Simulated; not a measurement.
**Isomers**

Structures of C2H3S2 (charge +1), singlet, relaxed at PBE0-D4/def2-TZVP (vibrations not checked; lower isomers may exist, and structures with a doubtful reference or unclear bonds are left out). Program: an electronic-structure code. Basis: def2-TZVPP. Cores are frozen in the correlated methods. B3LYP uses VWN-RPA correlation.

Task: Rank them by CCSD(T) energy, lowest first, and give each one's height above the lowest. Links in brackets join atoms within 1.22 times the sum of their covalent radii (1.1 for two metals). (Judge from chemistry; the value comes from the calculation.)
A.
C₂H₃S₂ ([S][CH][CH][SH]), total charge +1
```
7
angstrom
S 0.0496 -2.0064 1.2753
C -0.2305 -0.8576 0.1750
C 0.3931 0.4247 0.3185
S 0.2361 1.7175 -0.6823
H -0.8839 -1.0177 -0.6840
H 1.0459 0.5827 1.1764
H -0.6104 1.1568 -1.5789
```
B.
C₂H₃S₂ ([CH2][S][CH][S]), total charge +1
```
7
angstrom
C -0.4587 1.2696 -0.3179
S 0.7789 0.2855 -0.6056
C 0.4366 -1.2137 0.3056
S 1.4888 -2.3956 0.2183
H -0.4481 2.2515 -0.7861
H -1.2976 0.9972 0.3186
H -0.4999 -1.1945 0.8671
```
C.
C₂H₃S₂ ([SH2][C]1[CH][S]1), total charge +1
```
7
angstrom
C 0.0600 -0.1685 0.0390
S -0.6573 1.3504 0.0671
C 0.4655 -1.1616 0.7608
S 0.7929 -1.5590 -0.9228
H 0.1620 2.0764 -0.7489
H -1.6188 1.2381 -0.8960
H 0.5880 -1.5986 1.7422
```

Result: The calculation gives: A (0.000 eV), B (0.179 eV), C (2.055 eV). Heights count from the lowest.

Task: Do PBE-D4, r2SCAN-D4, PBE0-D4, B3LYP-D4, wB97M-V, HF, MP2 give the same order? (Judge from chemistry; the calculation decides.)

Result: The calculation gives: All do.

The T1 diagnostic stays at or below 0.020. The restricted Hartree–Fock reference is unstable towards an unrestricted one at one or more of these structures.

For scale, one of the runs: CCSD(T)/def2-TZVPP, 188 basis functions, launched by `dft run in.yaml --threads 2 --pin off --events-out ev --progress --plain --max-ram 4352MiB`. Hardware: 2 CPU threads of an Arm Neoverse V2, shared host. Wall time 48 s; peak host memory 1.9 GiB.
